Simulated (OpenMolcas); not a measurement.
**A workflow on NH2 (SMILES [NH2])**

We compute the energy (ROHF/pcseg-0), then the energy (FCI/pcseg-0) of NH2. 

The calculation is run with OpenMolcas 26.06.

1 further run of the same task is left out (set aside as unsound or not needed).

## 1. The structure to begin with

NH2 has 3 atoms, charge 0, and is taken as a doublet. As SMILES, `[NH2]`. The N1–H2 distance was set to 1.268 Å, away from the relaxed value.

Bond lengths: N1–H3 1.014 Å. A long bond or contact: N1–H2 1.268 Å.

## 2. The energy at ROHF/pcseg-0 (run 1)

The input, step1.input:

```
>>> EXPORT MOLCAS_PRINT=2
&gateway
baslib = $CurrDir
coord
3
bohr
N      0.65211425    -0.81797929     0.27514790
H      0.29400359     1.55006675     0.33030523
H     -0.80286148    -1.67937315    -0.62749868
basis = pcseg-0
group = NoSym
&seward
&scf
uhf
spin = 2
prorbitals = 1 1
&rasscf
fileorb = $Project.UnaOrb
spin = 2
nactel = 1 0 0
inactive = 4
ras2 = 1
outorbitals = Canonical
orblisting = Nothing
```

The basis set pcseg-0 is read from a file made from the Basis Set Exchange's data (not shown).

Launch:

```console
export MOLCAS_MEM=1860
pymolcas step1.input > step1.log
```

Log:

```text
--- Start Module: gateway ---

                                              &GATEWAY

                       available to each process: 1.9 GB of memory, 1 thread

 Basis Set     1 Label: N.PCSEG-0
 Basis set is read from library:.
 basistype.tbl is not found

 Basis Set     2 Label: H.PCSEG-0
 Basis set is read from library:.
 basistype.tbl is not found

++    Symmetry information:
      ---------------------

                    Character Table for C1

                             E
                    a        1  x, y, xy, Rz, z, xz, Ry, yz, Rx, I
--

++    Basis set information:
      ----------------------

      Basis set label: N.PCSEG-0.........

      Electronic valence basis set:
      ------------------
      Associated Effective Charge   7.000000 au
      Associated Actual Charge      7.000000 au
      Nuclear Model: Point charge

      Shell  nPrim  nBasis  Cartesian Spherical Contaminant
         s       6       3        X
         p       3       2        X

      Basis set label: H.PCSEG-0.........

      Electronic valence basis set:
      ------------------
      Associated Effective Charge   1.000000 au
      Associated Actual Charge      1.000000 au
      Nuclear Model: Point charge

      Shell  nPrim  nBasis  Cartesian Spherical Contaminant
         s       3       2        X
--

++    Molecular structure info:
      -------------------------

                    ************************************************
                    **** Cartesian Coordinates / bohr, angstrom ****
                    ************************************************

     Center  Label                x              y              z                     x              y              z
        1      N1               0.652114      -0.817979       0.275148              0.345084      -0.432856       0.145602
        2      H2               0.294004       1.550067       0.330305              0.155580       0.820260       0.174790
        3      H3              -0.802861      -1.679373      -0.627499             -0.424856      -0.888686      -0.332058

                    ***************************************
                    *    InterNuclear Distances / bohr    *
                    ***************************************

               1 N1            2 H2            3 H3
    1 N1       0.000000
    2 H2       2.395606        0.000000
    3 H3       1.916696        3.542567        0.000000

                    *******************************************
                    *    InterNuclear Distances / angstrom    *
                    *******************************************

               1 N1            2 H2            3 H3
    1 N1       0.000000
    2 H2       1.267700        0.000000
    3 H3       1.014272        1.874646        0.000000

                    **************************************
                    *    Valence Bond Angles / degree    *
                    **************************************
                          Atom centers                 Phi
                      2 H2       1 N1       3 H3       109.98
--

            Nuclear Potential Energy              6.85641517 au

--- Stop Module: gateway /rc=_RC_ALL_IS_WELL_ ---

--- Start Module: seward ---

                                              &SEWARD

                       available to each process: 1.9 GB of memory, 1 thread

               SEWARD will generate:
                  Multipole Moment integrals up to order  2
                  Kinetic Energy integrals
                  Nuclear Attraction integrals (point charge)
                  One-Electron Hamiltonian integrals
                  Velocity integrals
                  Orbital angular momentum around (  0.5380  -0.7232   0.2218 )
                  Velocity quadrupole around (  0.5380  -0.7232   0.2218 )
                  Two-Electron Repulsion integrals

                   Integrals are discarded if absolute value <: 1.00E-14
                   Integral cutoff threshold is set to       <: 1.00E-16

            Nuclear Potential Energy              6.85641517 au

      Basis set specifications :
      Symmetry species         a
      Basis functions           13

--- Stop Module: seward /rc=_RC_ALL_IS_WELL_ ---

--- Start Module: scf ---

                                                &SCF

                       available to each process: 1.9 GB of memory, 1 thread

++    Input section:
      --------------

      Header of the integral files:

      Cartesian coordinates in angstrom:
      -----------------------------------------------------
      No.  Label        X            Y            Z
      -----------------------------------------------------
       1   N1         0.34508400  -0.43285600   0.14560200
       2   H2         0.15558000   0.82026000   0.17479000
       3   H3        -0.42485600  -0.88868600  -0.33205800
      -----------------------------------------------------
      Nuclear repulsion energy =    6.85641517
--

++    Orbital specifications:
      -----------------------

      Symmetry species               1
                                     a
      Frozen orbitals                0
      Occupied orbitals alpha        5
      Occupied orbitals beta         4
      Secondary orbitals alpha       8
      Secondary orbitals beta        9
      Deleted orbitals               0
      Total number of orbitals      13
      Number of basis functions     13
--

      Molecular charge                           0.000

++    Optimization specifications:
      ----------------------------

      SCF Algorithm: Conventional USCF
      D(i)-D(i-1) density differences are used
      Number of density matrices in core                 5
      Maximum number of NDDO SCF iterations            400
      Maximum number of HF SCF iterations              400
      Threshold for SCF energy change             1.00E-09
      Threshold for density matrix                1.00E-04
      Threshold for Fock matrix                   1.50E-04
      Threshold for linear dependence             1.00E-09
      Threshold at which DIIS is turned on        1.50E-01
      Maximum depth in the DIIS procedure                5
      Maximum depth in the BFGS Hessian update          30
      Threshold at which QNR/C2DIIS is turned on  7.50E-02
      Threshold for Norm(delta) (QNR/C2DIIS)      1.00E-03
      All orbitals punched on: UHFORB
--

      Input vectors read from INPORB
      Orbital file label: *Guess orbitals

++ Convergence information
                               UHF SCF        iterations: Energy and convergence statistics

Iter     Tot. SCF        One-elec.       Two-elec.     Energy      Max Dij or  Max Fij      DNorm      TNorm      AccCon     Time
         Energy          Energy          Energy        Change      Delta Norm                                                in Sec.
   1   -55.253360750   -89.252670869    27.142894951   0.00E+00    1.79E-01*   1.31E-01*    3.43E+00   2.27E+01   None         0.
   2   -55.351627165   -88.117588985    25.909546651  -9.83E-02*   8.87E-02*   5.64E-02*    9.48E-01   2.22E+01   EDIIS        0.
   3   -55.361024566   -88.708748096    26.491308362  -9.40E-03*   3.61E-02*   1.72E-02*    2.41E-01   2.24E+01   c2DIIS       0.
   4   -55.362583541   -88.495179716    26.276181007  -1.56E-03*   2.90E-02*   7.25E-03*    1.12E-01   2.24E+01   QNRc2DIIS    0.
   5   -55.362899691   -88.549224685    26.329909826  -3.16E-04*   4.42E-02*   4.42E-03*    3.97E-02   2.24E+01   QNRc2DIIS    0.
   6   -55.363142036   -88.542239990    26.322682786  -2.42E-04*   3.14E-02*   2.85E-03*    6.25E-02   2.24E+01   QNRc2DIIS    0.
   7   -55.363229576   -88.534246492    26.314601748  -8.75E-05*   4.74E-02*   2.74E-03*    4.25E-02   2.24E+01   QNRc2DIIS    0.
   8   -55.363335849   -88.524532836    26.304781820  -1.06E-04*   5.20E-03*   5.37E-04*    6.28E-02   2.24E+01   QNRc2DIIS    0.
   9   -55.363339223   -88.525576705    26.305822314  -3.37E-06*   1.14E-03*   1.13E-04     7.59E-03   2.24E+01   QNRc2DIIS    0.
  10   -55.363339391   -88.525618656    26.305864097  -1.68E-07*   8.74E-04    6.65E-05     1.65E-03   2.24E+01   QNRc2DIIS    0.
  11   -55.363339468   -88.525497464    26.305742828  -7.72E-08*   1.22E-04    1.48E-05     1.43E-03   2.24E+01   QNRc2DIIS    0.
  12   -55.363339470   -88.525492705    26.305738067  -2.02E-09*   1.69E-05    2.53E-06     2.04E-04   2.24E+01   QNRc2DIIS    0.
  13   -55.363339470   -88.525498268    26.305743630  -5.10E-11    5.70E-06    6.36E-07     2.62E-05   2.24E+01   QNRc2DIIS    0.

       Convergence after  13 Iterations
--

 *****************************************************************************************************************************
 *                                             SCF/KS-DFT Program, Final results                                             *
 *                                                       Final Results                                                       *
 *****************************************************************************************************************************

::    Total SCF energy                                -55.3633394702
      One-electron energy                             -88.5254982683
      Two-electron energy                              26.3057436302
      Nuclear repulsion energy                          6.8564151679
      Kinetic energy (interpolated)                    55.1395533129
      Virial theorem                                    1.0040585414
      Total spin, S(S+1)                                0.7736386231
      Total spin, S                                     0.5117502770
      Max non-diagonal density matrix element           0.0000027689
      Max non-diagonal Fock matrix element              0.0000005460

      All orbitals with orbital energies smaller than  E(LUMO)+0.5 are printed

++    Molecular orbitals:
      -------------------

      Title: UHF orbitals (alpha)

      Molecular orbitals for symmetry species 1: a

          Orbital            1         2         3         4         5         6         7
          Energy          -15.6087   -1.1332   -0.6105   -0.5109   -0.4759    0.1594    0.2609
          Occ. No.          1.0000    1.0000    1.0000    1.0000    1.0000    0.0000    0.0000

--

      All orbitals with orbital energies smaller than  E(LUMO)+0.5 are printed

++    Molecular orbitals:
      -------------------

      Title: UHF orbitals (beta)

      Molecular orbitals for symmetry species 1: a

          Orbital            1         2         3         4         5         6         7
          Energy          -15.5726   -0.9977   -0.5827   -0.4218    0.1605    0.1796    0.2756
          Occ. No.          1.0000    1.0000    1.0000    1.0000    0.0000    0.0000    0.0000

--

++    Molecular charges:
      ------------------

      Mulliken charges per centre and basis function type
      ---------------------------------------------------

                            N1                      H2                      H3
                     alpha        beta       alpha        beta       alpha        beta
      1s           1.9645      1.9107      0.2978      0.4630      0.3169      0.3918
      2px          0.8210      0.5526      0.0000      0.0000      0.0000      0.0000
      2pz          0.9340      0.1671      0.0000      0.0000      0.0000      0.0000
      2py          0.6659      0.5148      0.0000      0.0000      0.0000      0.0000
      Total        4.3854      3.1452      0.2978      0.4630      0.3169      0.3918
      Total              7.5306                  0.7608                  0.7086

      Charge           -0.5306                  0.2392                  0.2914

      Total electronic charge=    9.000000

      Total            charge=   -0.000000
--

++    Molecular orbitals:
      -------------------

      Title: Natural orbitals

      Molecular orbitals for symmetry species 1: a

          Orbital            1         2         3         4         5         6         7         8         9        10
          Energy          -15.5725   -0.6011   -0.9163   -0.6057   -0.1624    0.2851    0.5856    1.0284    1.1958    0.7784
          Occ. No.          2.0000    1.9997    1.9984    1.9900    1.0000    0.0100    0.0016    0.0003    0.0000    0.0000

          Orbital           11        12        13
          Energy            0.9941    1.4120    1.5689
          Occ. No.          0.0000    0.0000    0.0000

--

++    Molecular properties:
      ---------------------

      Charge (e):
                      =   -0.0000
      Dipole Moment (debye):
      Origin of the operator (angstrom)=    0.2847   -0.3827    0.1174
                   X= -1.8309E+00               Y=  9.2674E-01               Z= -9.1974E-01           Total=  2.2488E+00
      Quadrupole Moment (debye*angstrom):
      Origin of the operator (angstrom)=    0.2847   -0.3827    0.1174
                  XX= -7.2441E+00              XY=  5.9490E-01              XZ=  1.7019E-02              YY= -5.6226E+00
                  YZ=  4.9644E-01              ZZ= -7.0970E+00
      In traceless form (debye*angstrom)
                  XX= -8.8431E-01              XY=  8.9235E-01              XZ=  2.5529E-02              YY=  1.5479E+00
                  YZ=  7.4466E-01              ZZ= -6.6363E-01
--

--- Stop Module: scf /rc=_RC_ALL_IS_WELL_ ---

--- Start Module: rasscf ---

                                              &RASSCF

                       available to each process: 1.9 GB of memory, 1 thread

      Header of the ONEINT file:
      --------------------------

      OrdInt status: non-squared

      Cartesian coordinates in angstrom:
      -----------------------------------------------------
      No.  Label        X            Y            Z
      -----------------------------------------------------
       1   N1         0.34508400  -0.43285600   0.14560200
       2   H2         0.15558000   0.82026000   0.17479000
       3   H3        -0.42485600  -0.88868600  -0.33205800
      -----------------------------------------------------
      Nuclear repulsion energy =    6.85641517

++    Wave function specifications:
      -----------------------------

      Number of closed shell electrons           8
      Number of electrons in active shells       1
      Max number of holes in RAS1 space          0
      Max nr of electrons in RAS3 space          0
      Number of inactive orbitals                4
      Number of active orbitals                  1
      Number of secondary orbitals               8
      Spin quantum number                      0.5
      State symmetry                             1
--

++    Orbital specifications:
      -----------------------

      Symmetry species                           1
                                                 a
      Frozen orbitals                            0
      Inactive orbitals                          4
      Active orbitals                            1
      RAS1 orbitals                              0
      RAS2 orbitals                              1
      RAS3 orbitals                              0
      Secondary orbitals                         8
      Deleted orbitals                           0
      Number of basis functions                 13
--

++    CI expansion specifications:
      ----------------------------

      Number of CSFs                             1
      Number of determinants                     1
      Number of root(s) required                 1
      Root chosen for geometry opt.              1
      CI root used                               1

      highest root included in the CI            1
      max. size of the explicit Hamiltonian      1
--

++    Optimization specifications:
      ----------------------------

      RASSCF algorithm: Conventional
      Maximum number of macro iterations       200
      Maximum number of SX iterations          100
      Threshold for RASSCF energy            1.000E-08
      Threshold for max MO rotation          1.000E-01
      Threshold for max BLB element          1.000E-04
      Level shift parameter                  5.000E-01
      Make Quasi-Newton update
--

      The MO-coefficients are taken from the file:
      step1.UnaOrb
      Title:UHF natural orbitals

      Total molecular charge    0.00

      ************************************************************************************************************************
      *                                            Wave function control section                                             *
      ************************************************************************************************************************

                                         RASSCF iterations: Energy and convergence statistics
                                         ----------------------------------------------------

          iter iter root      energy       change     param      element    value   shift minimum  type update hh:mm:ss
 Nr of preliminary CI iterations:   1
        1   1    9    1   -55.36052079    0.00E+00   2.18E-03    5  12 1 -3.57E-03*  0.06   0.00    SX    NO    0:00:00
        2   1    8    1   -55.36053549   -1.47E-05*  4.18E-04    3   7 1 -9.15E-04*  0.06   0.00    SX    NO    0:00:00
        3   1    7    1   -55.36053688   -1.39E-06* -2.48E-04    5  12 1 -4.07E-04*  0.06   0.00    SX    NO    0:00:00
        4   1    7    1   -55.36053702   -1.45E-07*  4.04E-05    3   7 1 -1.08E-04*  0.06   0.00    SX    NO    0:00:00
        5   1    6    1   -55.36053704   -1.66E-08*  3.58E-05    5  12 1 -4.83E-05   0.06   1.05    QN   YES    0:00:00
        6   1    5    1   -55.36053704   -2.42E-09  -2.46E-06    4   7 1 -4.20E-06   0.06   1.03    QN   YES    0:00:00
      Convergence after  6 iterations
        7   1    5    1   -55.36053704   -4.63E-11  -2.46E-06    4   7 1 -1.87E-06   0.06   1.03    QN   YES    0:00:00

      ************************************************************************************************************************
                                                      Wave function printout:
                       occupation of active orbitals, and spin coupling of open shells (u,d: Spin up or down)
      ************************************************************************************************************************

      Note: transformation to natural orbitals
      has been made, which may change the order of the CSFs.

      printout of CI-coefficients larger than  0.05 for root  1
      energy=     -55.360537
      conf/sym  1     Coeff  Weight
             1  u   1.00000 1.00000

      Natural orbitals and occupation numbers for root  1
      sym 1:   1.000000

      ************************************************************************************************************************
      *                                                    Final results                                                     *
      ************************************************************************************************************************

++    Final optimization conditions:
      ------------------------------

      Average CI energy                             -55.36053704
      RASSCF energy for state  1                    -55.36053704
      Super-CI energy                                -0.00000000
      RASSCF energy change                           -0.00000000
      Max change in MO coefficients               4.239E-06
      Max non-diagonal density matrix element    -2.460E-06
      Maximum BLB matrix element                 -1.865E-06
      (orbital pair   4,   7 in symmetry   1)
      Norm of electronic gradient            3.691E-06
--

      Final state energy(ies):
      ------------------------

::    RASSCF root number  1 Total energy:    -55.36053704
      Von Neumann Entropy (Root   1) =  0.50000

      Mulliken population analysis for root number:  1
      -----------------------------------------------

++    Molecular charges:
      ------------------

      Mulliken charges per centre
      ---------------------------

                N1      H2      H3
      Total    7.5382  0.7557  0.7061

      N-E     -0.5382  0.2443  0.2939

      Total electronic charge=    9.000000

      Total            charge=   -0.000000
--

      Expectation values of various properties for root number:  1
      -----------------------------------------------------------

++    Molecular properties:
      ---------------------

      Charge (e):
                      =   -0.0000
      Dipole Moment (debye):
      Origin of the operator (angstrom)=    0.2847   -0.3827    0.1174
                   X= -1.8321E+00               Y=  9.4501E-01               Z= -9.1845E-01           Total=  2.2568E+00
      Quadrupole Moment (debye*angstrom):
      Origin of the operator (angstrom)=    0.2847   -0.3827    0.1174
                  XX= -7.2387E+00              XY=  5.9311E-01              XZ=  2.3906E-02              YY= -5.5761E+00
                  YZ=  5.0124E-01              ZZ= -7.0999E+00
      In traceless form (debye*angstrom)
                  XX= -9.0069E-01              XY=  8.8967E-01              XZ=  3.5859E-02              YY=  1.5933E+00
                  YZ=  7.5185E-01              ZZ= -6.9256E-01
--

      Mulliken spin population analysis for root number:  1
      ---------------------------------------------------

++    Molecular charges:
      ------------------

      Mulliken spin population per centre
      ---------------------------

                N1      H2      H3
      Total    1.0000  0.0000  0.0000

      Total electronic spin=    1.000000
--

      Canonical orbitals are written to the RASORB file
      Natural orbitals for root   1 are written to the RASORB.1 file
      Spin density orbitals for root   1 are written to the SPDORB.1 file

--- Stop Module: rasscf /rc=_RC_ALL_IS_WELL_ ---

.##################.
.# Happy landing! #.
.##################.

    Timing: Wall=2.15 User=1.61 System=0.42
```

Wall time 2.4 s (1 thread of Arm Neoverse V1, shared host); peak memory 0.37 GiB.

(Continued in part 2 of 2.)
